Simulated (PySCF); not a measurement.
Species: oxalyl fluoride, C2F2O2.
Cartesian coordinates in Å at the PBE0-D3(BJ)/def2-SVP level; atoms count from 1:
```
atom  x, y, z in Å
O1     0.7528    1.2876    0.8935
C2     0.6545    0.3069    0.2486
F3     1.6774   -0.4246   -0.1430
C4    -0.6539   -0.3061   -0.2556
O5    -0.7513   -1.2871   -0.9001
F6    -1.6770    0.4253    0.1354
```

The closed-shell ground state was solved at several levels (PySCF, density fitting, gas phase, non-relativistic). The dipole stays under 0.02 D at every level.

```tsv
level	basis functions	total energy (Eh)	HOMO (eV)	LUMO (eV)	gap (eV)
PBE0/aug-cc-pVTZ	276	-426.0753	-9.72	-3.33	6.39
PBE0/def2-TZVPD	234	-426.0933	-9.71	-3.33	6.38
PBE0/6-31+G*	108	-425.9204	-9.77	-3.36	6.41
```

Problem. What might PBE0/aug-cc-pVDZ (138 basis functions) give for the same quantities?

Solution. Total energy -425.9688 Eh, HOMO -9.69 eV, LUMO -3.33 eV, gap 6.36 eV.

Problem. Over all these levels, which gives the widest orbital gap and which the narrowest?

Solution. PBE0/6-31+G* has the widest, 6.41 eV, and PBE0/aug-cc-pVDZ the narrowest, 6.36 eV. From the narrowest to the widest the HOMO moves by -0.08 eV and the LUMO by -0.03 eV.

Problem. How much does the basis alone move the frontier levels among the 4 PBE0 rows (the withheld one included)?

Solution. The HOMO by 0.08 eV and the LUMO by 0.03 eV. By rising basis size (HOMO, LUMO in eV): 6-31+G* -9.77, -3.36; aug-cc-pVDZ -9.69, -3.33; def2-TZVPD -9.71, -3.33; aug-cc-pVTZ -9.72, -3.33.

One conformer stands for the species.

Wall-clock times with 6 atoms in the input: TDDFT PBE0/6-31+G*, 8.5 s; TDDFT PBE0/aug-cc-pVDZ, 12 s; TDDFT PBE0/def2-TZVPD, 26 s; TDDFT PBE0/aug-cc-pVTZ, 34 s. They ran on one thread of Arm Neoverse V2. This isn't a like-for-like benchmark. The hosts were shared with other jobs.
